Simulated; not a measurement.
Program: an electronic-structure code.

input.yaml

```yaml
crystal:
  periodic: [false, false, false]
  atoms:
    - { symbol: B, position_ang: [-0.10529, -0.178369, 0.756001] }
    - { symbol: H, position_ang: [0.735554, -1.060556, 0.363983] }
    - { symbol: H, position_ang: [0.842973, 0.380578, 0.10205] }
    - { symbol: H, position_ang: [-1.170923, -0.196817, 0.212085] }
    - { symbol: O, position_ang: [0.017785, 0.057135, 2.113334] }
    - { symbol: H, position_ang: [-0.834499, 0.196929, 2.539647] }
magnetization:
  spin_polarized: true
  initial_magnetization: 1
basis:
  gaussian: { orbitals: def2-mTZVP }
hamiltonian:
  xc: pbe0
  dispersion: d4
neb:
  order_check: false
  images: 9
  f_tol: 0.03
  max_iterations: 8
  spring: { min: 2.0, max: 10.0 }
  final_atoms:
    - { symbol: B, position_ang: [-0.10529, -0.178369, 0.756001] }
    - { symbol: H, position_ang: [0.735554, -1.060556, 0.363983] }
    - { symbol: H, position_ang: [0.842973, 0.380578, 0.10205] }
    - { symbol: H, position_ang: [-1.170923, -0.196817, 0.212085] }
    - { symbol: O, position_ang: [0.017785, 0.057135, 2.113334] }
    - { symbol: H, position_ang: [-0.834499, 0.196929, 2.539647] }
  initial_path: idpp
```

Launched with:

```bash
$ dft run input.yaml --threads 1 --pin off --max-ram 2048MiB --backend cpu --events-out ev --progress --plain --runs-dir out
```

**Question.** What does the program answer?

**Answer.** The input was rejected before any iteration.

```
Error: invalid value for `neb.final_atoms`: is identical to crystal.atoms — the two endpoints must differ for a path to exist
```

The PBE0-D4/def2-mTZVP path search behind this (6 atoms in its input) lasted 0.07 s of wall time on one thread of Intel Xeon at 2.5 GHz (Skylake/Cascade Lake). The host was shared with other jobs. The program was a development build.
